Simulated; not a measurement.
hcp Cd was calculated with PBE (plane waves, PAW).

Numerical settings: plane-wave cutoff 500 eV, 18×18×1 k mesh (along the axes of the cell as run), Fermi–Dirac smearing 0.1 eV, scalar-relativistic PAW data made under PBE.

Problem. Estimate the surface energy of the (10-11) face and work function of the (10-11) face that the calculation returns.

Solution. 
- surface energy of the (10-11) face = 0.40 J/m²
- work function of the (10-11) face = 3.89 eV

The slab of 12 atoms is relaxed and unreconstructed.

The computed numbers hold no vibrational or temperature effects.

Computing time: about 3 core-hours (a rough figure).
